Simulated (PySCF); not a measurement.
# H2O: NMR shifts at several levels of theory

Aim: compute the NMR shifts of H2O (`O`) at several levels, and see how far they spread and what each costs.

Programs: PySCF 2.14.0, with density-fitted response routines of our own. Each step states its level of theory. These are calculated values for one molecule in the gas phase, unless marked as measured. Atoms count from 0, in the outputs and in this text.

## (1) Starting geometry

3 atoms, charge 0, multiplicity 1; geometry from: GFN2-xTB.

Bonds of the start (Å): O0–H1 0.96, O0–H2 0.96.

## (2) NMR shieldings: mPW1PW91/ANO-RCC-VDZP

What the job is given:

```
{"job": {"kind": "nmr", "xc": "mPW1PW91", "basis": "ANO-RCC-VDZP", "pop": false}, "charge": 0, "multiplicity": 1}
O      0.004291     0.378521    -0.002555
H     -0.768585    -0.189524    -0.011120
H      0.775774    -0.191535     0.001121
```

Method: GIAO mPW1PW91/ANO-RCC-VDZP NMR shielding, non-relativistic, gas phase.

The run is started by

```console
$ OMP_NUM_THREADS=1 python probes_run.py task.json out
```

The driver reads the jobs from task.json and runs them one after another.

The program printed:

```text
coarse grid: 2328 points
cycle   1  E = -76.3560336122  dE =  4.934e-03  |g| = 6.232e-01  |ddm| = 1.987e+00
cycle   2  E = -76.2599369383  dE =  9.610e-02  |g| = 9.383e-01  |ddm| = 9.414e-01
cycle   3  E = -76.4346702630  dE = -1.747e-01  |g| = 2.404e-02  |ddm| = 5.469e-01
cycle   4  E = -76.4347814651  dE = -1.112e-04  |g| = 3.984e-03  |ddm| = 1.592e-02
cycle   5  E = -76.4347841678  dE = -2.703e-06  |g| = 4.446e-04  |ddm| = 2.530e-03
final grid: 21952 points
cycle   6  E = -76.4325417158  dE = -1.038e-05  |g| = 1.249e-03  |ddm| = 1.624e-02
cycle   7  E = -76.4325415497  dE =  1.661e-07  |g| = 1.525e-03  |ddm| = 1.696e-03
cycle   8  E = -76.4325420042  dE = -4.545e-07  |g| = 1.683e-04  |ddm| = 9.421e-04
cycle   9  E = -76.4325420096  dE = -5.379e-09  |g| = 1.734e-05  |ddm| = 9.187e-05
cycle  10  E = -76.4325420096  dE = -6.500e-11  |g| = 1.417e-06  |ddm| = 1.723e-05
converged SCF energy = -76.4325420096

GIAO shielding tensors (ppm)
atom      isotropic    diamagn.    paramagn.     s11        s22        s33       span
  0 O      333.659     379.330     -45.671    306.542    323.715    370.721     64.180
  1 H       30.850      31.375      -0.525     23.973     24.807     43.768     19.795
  2 H       30.848      31.370      -0.522     23.972     24.807     43.766     19.794
```

Wall time 0.54 s (1 thread of Intel Xeon at 2.30GHz, shared host).

Shifts follow as δ = σ(reference) − σ, with reference shieldings (ppm) from runs at the same level and on the same kind of geometry: 1H TMS 31.81, 17O H2O 333.7. The references are single molecules in the gas phase, so shifts against H2O, NH3, PH3, H3PO4 or CFCl3 are not on the usual liquid scales and can be off by tens of ppm. This molecule is itself the reference for 17O, where its shift is zero by definition. Atoms listed in one row are averaged.

```tsv
atoms	environment	σ (ppm)	δ (ppm)
H1, H2	hydrogen on an oxygen	30.85	0.96
O0	oxygen bonded to 2 H	333.7	0.0
```

## (3) Shielding tensors: WP04/ANO-RCC-VDZP

What the job is given:

```
{"job": {"kind": "nmr", "xc": "WP04", "basis": "ANO-RCC-VDZP", "pop": false}, "charge": 0, "multiplicity": 1}
O      0.004291     0.378521    -0.002555
H     -0.768585    -0.189524    -0.011120
H      0.775774    -0.191535     0.001121
```

With the program's defaults for keys left out, this is: GIAO WP04/ANO-RCC-VDZP NMR shielding, non-relativistic, gas phase.

The program printed:

```text
coarse grid: 2328 points
cycle   1  E = -77.8386864889  dE =  7.508e-02  |g| = 8.590e-01  |ddm| = 2.041e+00
cycle   2  E = -77.5478108468  dE =  2.909e-01  |g| = 1.471e+00  |ddm| = 1.396e+00
cycle   3  E = -77.9905988051  dE = -4.428e-01  |g| = 2.370e-02  |ddm| = 8.853e-01
cycle   4  E = -77.9907215028  dE = -1.227e-04  |g| = 6.600e-03  |ddm| = 1.862e-02
cycle   5  E = -77.9907289547  dE = -7.452e-06  |g| = 1.101e-03  |ddm| = 4.182e-03
final grid: 21952 points
cycle   6  E = -77.9872218076  dE = -1.937e-05  |g| = 1.031e-03  |ddm| = 2.063e-02
cycle   7  E = -77.9872219168  dE = -1.092e-07  |g| = 6.361e-04  |ddm| = 1.195e-03
cycle   8  E = -77.9872219679  dE = -5.108e-08  |g| = 3.829e-04  |ddm| = 5.748e-04
cycle   9  E = -77.9872219965  dE = -2.859e-08  |g| = 2.028e-05  |ddm| = 2.156e-04
cycle  10  E = -77.9872219966  dE = -8.720e-11  |g| = 1.761e-06  |ddm| = 2.454e-05
converged SCF energy = -77.9872219966

GIAO shielding tensors (ppm)
atom      isotropic    diamagn.    paramagn.     s11        s22        s33       span
  0 O      322.512     380.545     -58.033    291.711    309.610    366.215     74.504
  1 H       30.826      31.453      -0.628     24.159     25.126     43.192     19.033
  2 H       30.825      31.449      -0.624     24.158     25.126     43.190     19.032
```

Wall time 0.36 s (1 thread of Intel Xeon at 2.30GHz, shared host).

This run: δ O0 0.0, H1 1.25 ppm (means over like atoms).

## (4) NMR shieldings: B97-2/ANO-RCC-VDZP

What the job is given:

```
{"job": {"kind": "nmr", "xc": "B97-2", "basis": "ANO-RCC-VDZP", "pop": false}, "charge": 0, "multiplicity": 1}
O      0.004291     0.378521    -0.002555
H     -0.768585    -0.189524    -0.011120
H      0.775774    -0.191535     0.001121
```

Level: GIAO B97-2/ANO-RCC-VDZP NMR shielding, non-relativistic, gas phase.

The program printed:

```text
coarse grid: 2328 points
cycle   1  E = -76.3436847850  dE =  1.240e-02  |g| = 6.355e-01  |ddm| = 1.992e+00
cycle   2  E = -76.2328070694  dE =  1.109e-01  |g| = 9.818e-01  |ddm| = 9.851e-01
cycle   3  E = -76.4260536520  dE = -1.932e-01  |g| = 2.276e-02  |ddm| = 5.813e-01
cycle   4  E = -76.4261539862  dE = -1.003e-04  |g| = 4.439e-03  |ddm| = 1.596e-02
cycle   5  E = -76.4261573514  dE = -3.365e-06  |g| = 5.214e-04  |ddm| = 2.915e-03
final grid: 21952 points
cycle   6  E = -76.4266774360  dE = -1.040e-05  |g| = 1.110e-03  |ddm| = 1.719e-02
cycle   7  E = -76.4266772524  dE =  1.836e-07  |g| = 1.461e-03  |ddm| = 1.634e-03
cycle   8  E = -76.4266776724  dE = -4.199e-07  |g| = 1.101e-04  |ddm| = 8.798e-04
cycle   9  E = -76.4266776747  dE = -2.347e-09  |g| = 1.041e-05  |ddm| = 7.181e-05
cycle  10  E = -76.4266776747  dE = -2.169e-11  |g| = 1.178e-06  |ddm| = 9.701e-06
converged SCF energy = -76.4266776747

GIAO shielding tensors (ppm)
atom      isotropic    diamagn.    paramagn.     s11        s22        s33       span
  0 O      332.549     379.043     -46.494    304.953    322.921    369.773     64.820
  1 H       30.918      31.431      -0.513     24.068     24.925     43.760     19.693
  2 H       30.917      31.427      -0.510     24.067     24.925     43.758     19.691
```

Run time: 0.36 s. Hardware: 1 thread of Intel Xeon at 2.30GHz, shared host.

Key values: δ O0 0.0, H1 0.96 ppm (means over like atoms).

## (5) Shielding tensors: BHandHLYP/ANO-RCC-VDZP

What the job is given:

```
{"job": {"kind": "nmr", "xc": "BHandHLYP", "basis": "ANO-RCC-VDZP", "pop": false}, "charge": 0, "multiplicity": 1}
O      0.004291     0.378521    -0.002555
H     -0.768585    -0.189524    -0.011120
H      0.775774    -0.191535     0.001121
```

Method: GIAO BHandHLYP/ANO-RCC-VDZP NMR shielding, non-relativistic, gas phase.

The program printed:

```text
coarse grid: 2328 points
cycle   1  E = -76.3525036258  dE = -4.493e-02  |g| = 5.477e-01  |ddm| = 1.981e+00
cycle   2  E = -76.3370093082  dE =  1.549e-02  |g| = 6.234e-01  |ddm| = 7.054e-01
cycle   3  E = -76.4131029926  dE = -7.609e-02  |g| = 2.465e-02  |ddm| = 3.500e-01
cycle   4  E = -76.4132215958  dE = -1.186e-04  |g| = 2.866e-03  |ddm| = 1.366e-02
cycle   5  E = -76.4132239834  dE = -2.388e-06  |g| = 3.600e-04  |ddm| = 3.148e-03
final grid: 21952 points
cycle   6  E = -76.4114391727  dE = -5.220e-06  |g| = 9.674e-04  |ddm| = 1.001e-02
cycle   7  E = -76.4114392802  dE = -1.075e-07  |g| = 9.918e-04  |ddm| = 1.289e-03
cycle   8  E = -76.4114394671  dE = -1.869e-07  |g| = 8.851e-05  |ddm| = 5.588e-04
cycle   9  E = -76.4114394714  dE = -4.238e-09  |g| = 1.550e-05  |ddm| = 1.266e-04
cycle  10  E = -76.4114394715  dE = -9.058e-11  |g| = 2.539e-06  |ddm| = 2.020e-05
converged SCF energy = -76.4114394715

GIAO shielding tensors (ppm)
atom      isotropic    diamagn.    paramagn.     s11        s22        s33       span
  0 O      334.287     379.293     -45.006    308.876    322.599    371.386     62.510
  1 H       30.566      31.207      -0.641     23.566     24.367     43.766     20.200
  2 H       30.565      31.203      -0.638     23.565     24.367     43.764     20.199
```

Wall time 0.33 s (1 thread of Intel Xeon at 2.30GHz, shared host).

In short: δ O0 0.0, H1 1.37 ppm (means over like atoms).

## (6) Nuclear shieldings: CAM-B3LYP/ANO-RCC-VDZP

What the job is given:

```
{"job": {"kind": "nmr", "xc": "CAM-B3LYP", "basis": "ANO-RCC-VDZP", "pop": false}, "charge": 0, "multiplicity": 1}
O      0.004291     0.378521    -0.002555
H     -0.768585    -0.189524    -0.011120
H      0.775774    -0.191535     0.001121
```

With the program's defaults for keys left out, this is: GIAO CAM-B3LYP/ANO-RCC-VDZP NMR shielding, non-relativistic, gas phase.

The program printed:

```text
coarse grid: 2328 points
cycle   1  E = -76.3575002474  dE = -3.240e-02  |g| = 5.923e-01  |ddm| = 1.993e+00
cycle   2  E = -76.3209014050  dE =  3.660e-02  |g| = 7.503e-01  |ddm| = 7.956e-01
cycle   3  E = -76.4290112584  dE = -1.081e-01  |g| = 2.580e-02  |ddm| = 4.107e-01
cycle   4  E = -76.4291314833  dE = -1.202e-04  |g| = 3.292e-03  |ddm| = 1.418e-02
cycle   5  E = -76.4291340751  dE = -2.592e-06  |g| = 5.254e-04  |ddm| = 2.825e-03
final grid: 21952 points
cycle   6  E = -76.4267951087  dE = -9.207e-06  |g| = 1.287e-03  |ddm| = 1.370e-02
cycle   7  E = -76.4267951255  dE = -1.685e-08  |g| = 1.479e-03  |ddm| = 1.660e-03
cycle   8  E = -76.4267955354  dE = -4.098e-07  |g| = 8.782e-05  |ddm| = 8.150e-04
cycle   9  E = -76.4267955388  dE = -3.443e-09  |g| = 2.359e-05  |ddm| = 1.172e-04
cycle  10  E = -76.4267955390  dE = -1.639e-10  |g| = 2.559e-06  |ddm| = 2.987e-05
converged SCF energy = -76.4267955390

GIAO shielding tensors (ppm)
atom      isotropic    diamagn.    paramagn.     s11        s22        s33       span
  0 O      334.645     379.631     -44.986    307.432    323.615    372.889     65.457
  1 H       30.757      31.360      -0.603     23.889     24.660     43.721     19.832
  2 H       30.756      31.355      -0.599     23.888     24.660     43.719     19.831
```

It took 0.37 s on 1 thread of Intel Xeon at 2.30GHz, shared host.

This run: δ O0 0.0, H1 1.07 ppm (means over like atoms).

## (7) Nuclear shieldings: wB97X-D/ANO-RCC-VDZP

What the job is given:

```
{"job": {"kind": "nmr", "xc": "wB97X-D", "basis": "ANO-RCC-VDZP", "pop": false}, "charge": 0, "multiplicity": 1}
O      0.004291     0.378521    -0.002555
H     -0.768585    -0.189524    -0.011120
H      0.775774    -0.191535     0.001121
```

With the program's defaults for keys left out, this is: GIAO wB97X-D/ANO-RCC-VDZP NMR shielding, non-relativistic, gas phase.

The program printed:

```text
coarse grid: 2328 points
cycle   1  E = -76.3627861184  dE = -5.097e-02  |g| = 5.882e-01  |ddm| = 1.995e+00
cycle   2  E = -76.3503149252  dE =  1.247e-02  |g| = 6.624e-01  |ddm| = 7.349e-01
cycle   3  E = -76.4334952955  dE = -8.318e-02  |g| = 2.460e-02  |ddm| = 3.591e-01
cycle   4  E = -76.4336105682  dE = -1.153e-04  |g| = 3.876e-03  |ddm| = 1.537e-02
cycle   5  E = -76.4336148905  dE = -4.322e-06  |g| = 6.570e-04  |ddm| = 3.676e-03
final grid: 21952 points
cycle   6  E = -76.4300057097  dE = -1.515e-05  |g| = 1.761e-03  |ddm| = 1.986e-02
cycle   7  E = -76.4300058665  dE = -1.568e-07  |g| = 1.771e-03  |ddm| = 2.218e-03
cycle   8  E = -76.4300064586  dE = -5.921e-07  |g| = 1.375e-04  |ddm| = 1.048e-03
cycle   9  E = -76.4300064669  dE = -8.282e-09  |g| = 2.755e-05  |ddm| = 2.439e-04
cycle  10  E = -76.4300064673  dE = -3.818e-10  |g| = 5.822e-06  |ddm| = 6.458e-05
converged SCF energy = -76.4300064673

GIAO shielding tensors (ppm)
atom      isotropic    diamagn.    paramagn.     s11        s22        s33       span
  0 O      334.391     379.524     -45.133    307.268    324.153    371.751     64.483
  1 H       30.832      31.410      -0.578     23.955     24.775     43.766     19.811
  2 H       30.831      31.406      -0.575     23.954     24.774     43.764     19.810
```

It took 0.34 s on 1 thread of Intel Xeon at 2.30GHz, shared host.

Key values: δ O0 0.0, H1 1.05 ppm (means over like atoms).

(Continued in part 2 of 2.)
